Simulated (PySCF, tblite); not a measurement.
# C₄H₆O: bond homolysis, part 4 of 4

tblite 0.8.0 and PySCF 2.14.0. Atoms count from 0. Earlier steps stand in the parts before.

### 31 Single point (C4H5O radical, C=C=[C]CO): M06-2X/def2-TZVP

Geometry: PBE0-D3(BJ)/def2-SVP.

What the job is given:

```
{"job": {"kind": "sp", "xc": "M06-2X", "basis": "def2-TZVP", "grid": 3}, "charge": 0, "multiplicity": 2}
C      2.415238     0.630500     0.211131
C      1.106608     0.227424     0.238496
C     -0.067699    -0.150870     0.257147
C     -1.468523    -0.559741     0.315059
O     -2.370039     0.398808    -0.163194
H      3.185751     0.063718     0.740473
H      2.716731     1.524700    -0.340912
H     -1.700154    -0.871442     1.355944
H     -1.608564    -1.461864    -0.305705
H     -2.206954     1.219632     0.313914
```

Standard output:

```text
coarse grid: 38264 points
cycle   1  E = -230.4510468415  dE =  7.772e-01  |g| = 4.054e-01  |ddm| = 2.497e+00
cycle   2  E = -230.4456103615  dE =  5.436e-03  |g| = 4.619e-01  |ddm| = 2.040e+00
cycle   3  E = -230.5180116621  dE = -7.240e-02  |g| = 4.665e-02  |ddm| = 1.405e+00
cycle   4  E = -230.5189223145  dE = -9.107e-04  |g| = 3.379e-02  |ddm| = 8.349e-02
cycle   5  E = -230.5195516133  dE = -6.293e-04  |g| = 1.215e-02  |ddm| = 4.851e-02
cycle   6  E = -230.5197081526  dE = -1.565e-04  |g| = 5.888e-03  |ddm| = 3.062e-02
cycle   7  E = -230.5197676754  dE = -5.952e-05  |g| = 2.820e-03  |ddm| = 2.082e-02
cycle   8  E = -230.5197829876  dE = -1.531e-05  |g| = 9.410e-04  |ddm| = 1.200e-02
cycle   9  E = -230.5197846360  dE = -1.648e-06  |g| = 3.996e-04  |ddm| = 3.231e-03
final grid: 119600 points
cycle  10  E = -230.5206320496  dE = -7.226e-06  |g| = 7.140e-04  |ddm| = 2.409e-02
cycle  11  E = -230.5206322845  dE = -2.350e-07  |g| = 5.698e-04  |ddm| = 2.236e-03
cycle  12  E = -230.5206324318  dE = -1.473e-07  |g| = 1.742e-04  |ddm| = 6.370e-04
cycle  13  E = -230.5206324572  dE = -2.541e-08  |g| = 1.493e-04  |ddm| = 3.546e-04
cycle  14  E = -230.5206324749  dE = -1.767e-08  |g| = 4.120e-05  |ddm| = 2.622e-04
cycle  15  E = -230.5206324813  dE = -6.380e-09  |g| = 2.314e-05  |ddm| = 1.907e-04
converged SCF energy = -230.5206324813
```

Run time: 24 s. Hardware: 1 thread of Arm Neoverse V2, shared host.

### 32 Bond homolysis: M06-2X/def2-TZVP

This step combines the energies above: geometries from PBE0-D3(BJ)/def2-SVP, zero-point and thermal terms from GFN2-xTB.

What the job is given:

```
{"job": {"kind": "bd", "cap": 8, "geom": {"xc": "PBE0", "basis": "def2-SVP", "d3": "d3bj", "grid": 1}, "level": {"xc": "M06-2X", "basis": "def2-TZVP", "grid": 3}}, "charge": 0, "multiplicity": 1}
C      2.178942     0.597552     0.568988
C      1.097022     0.050671     0.077653
C      0.004727    -0.498159    -0.394622
C     -1.331296    -0.464023     0.299709
O     -2.331483     0.103826    -0.502791
H      2.861991     0.029639     1.209591
H      2.438839     1.638865     0.350886
H      0.033244    -1.001773    -1.369712
H     -1.225994     0.047417     1.275493
H     -1.659051    -1.495372     0.509803
H     -2.050860     0.998157    -0.724995
```

Output (the driver's rows laid out field by field):

```text
homolysis bond by bond, M06-2X/def2-TZVP // PBE0-D3(BJ)/def2-SVP

row 1
  atoms                   3 4
  elements                C O
  length                  1.4024
  fragments               formula C4H5, charge 0, multiplicity 2, smiles [CH2]C=C=C, kept yes, pieces 1, point_group Cs, largest_spin C 0.705; formula HO, charge 0, multiplicity 2, smiles [OH], kept yes, pieces 1, point_group Cinfv, largest_spin O 1.029
  electronic              371.53
  zero_kelvin             346.35
  enthalpy                352.07
  free_energy             304.39

row 2
  atoms                   4 10
  elements                O H
  length                  0.9633
  fragments               formula C4H5O, charge 0, multiplicity 2, smiles C=C=CC[O], kept yes, pieces 1, point_group C1, largest_spin O 0.903; formula H, charge 0, multiplicity 2, smiles [H], kept yes, pieces 1
  electronic              465.76
  zero_kelvin             425.13
  enthalpy                431.03
  free_energy             395.79

row 3
  atoms                   3 8
  elements                C H
  length                  1.1067
  fragments               formula C4H5O, charge 0, multiplicity 2, smiles C=C=C[CH]O, kept yes, pieces 1, point_group Cs, largest_spin C 0.564; formula H, charge 0, multiplicity 2, smiles [H], kept yes, pieces 1
  electronic              378.76
  zero_kelvin             344.08
  enthalpy                350.12
  free_energy             315.26

row 4
  atoms                   2 3
  elements                C C
  length                  1.5061
  fragments               formula C3H3, charge 0, multiplicity 2, smiles [CH]=C=C, kept yes, pieces 1, point_group C2v, largest_spin C 0.786; formula CH3O, charge 0, multiplicity 2, smiles [CH2]O, kept yes, pieces 1, point_group C1, largest_spin C 0.91
  electronic              349.63
  zero_kelvin             322.28
  enthalpy                328.75
  free_energy             274.83

row 5
  atoms                   0 5
  elements                C H
  length                  1.0952
  fragments               formula C4H5O, charge 0, multiplicity 2, smiles [CH]=C=CCO, kept yes, pieces 1, point_group C1, largest_spin C 0.738; formula H, charge 0, multiplicity 2, smiles [H], kept yes, pieces 1
  electronic              409.4
  zero_kelvin             373.92
  enthalpy                380.85
  free_energy             343.97

row 6
  atoms                   2 7
  elements                C H
  length                  1.0978
  fragments               formula C4H5O, charge 0, multiplicity 2, smiles C=C=[C]CO, kept yes, pieces 1, point_group C1, largest_spin C 0.773; formula H, charge 0, multiplicity 2, smiles [H], kept yes, pieces 1
  electronic              405.07
  zero_kelvin             368.56
  enthalpy                376.4
  free_energy             337.1
```

Run time: 4.9 min. Hardware: 1 thread of Arm Neoverse V2, shared host.

Some single points behind these values are not shown above.

Dissociation energies (kJ/mol, gas phase, 298 K for the thermal columns):

| bond | fragments | electronic | enthalpy | free energy |
| --- | --- | --- | --- | --- |
| C3–O4 | [CH2]C=C=C + [OH] | 371.5 | 352.1 | 304.4 |
| O4–H10 | C=C=CC[O] + [H] | 465.8 | 431.0 | 395.8 |
| C3–H8 | C=C=C[CH]O + [H] | 378.8 | 350.1 | 315.3 |
| C2–C3 | [CH]=C=C + [CH2]O | 349.6 | 328.8 | 274.8 |
| C0–H5 | [CH]=C=CCO + [H] | 409.4 | 380.9 | 344.0 |
| C2–H7 | C=C=[C]CO + [H] | 405.1 | 376.4 | 337.1 |

### 33 What came out

The summary covers parts 1 to 4.

| quantity | value |
| --- | --- |
| strongest single infrared mode (GFN2-xTB) | 2095 cm⁻¹, 134 km/mol |
| zero-point energy (GFN2-xTB) | 54.0 kcal/mol |
| point group | C1 |
| rotational constants (main isotopes) | 20.27, 2.30, 2.27 GHz |
| bond enthalpy (ΔH), C3–O4 (M06-2X/def2-TZVP) | 352.1 kJ/mol |
| bond enthalpy (ΔH), O4–H10 (M06-2X/def2-TZVP) | 431.0 kJ/mol |
| bond enthalpy (ΔH), C3–H8 (M06-2X/def2-TZVP) | 350.1 kJ/mol |
| bond enthalpy (ΔH), C2–C3 (M06-2X/def2-TZVP) | 328.8 kJ/mol |
| bond enthalpy (ΔH), C0–H5 (M06-2X/def2-TZVP) | 380.9 kJ/mol |
| bond enthalpy (ΔH), C2–H7 (M06-2X/def2-TZVP) | 376.4 kJ/mol |

No mode is imaginary among the 27: a minimum at this level. The strongest single mode, at 2095 cm⁻¹, moves mainly C1. GFN2-xTB is a fitted tight-binding method: band positions and strengths are rough. Its intensities can rank the bands wrongly. Relaxing lowered the energy by 0.040 eV in 3 steps; the close pair that moved most is C0–H5, from 1.078 to 1.095 Å (PBE0/def2-SVP). No frequency check was run at this level, so the end point may be a saddle. At M06-2X/def2-TZVP the bond enthalpy (ΔH) runs from 328.8 kJ/mol (C2–C3) to 431.0 kJ/mol (O4–H10).
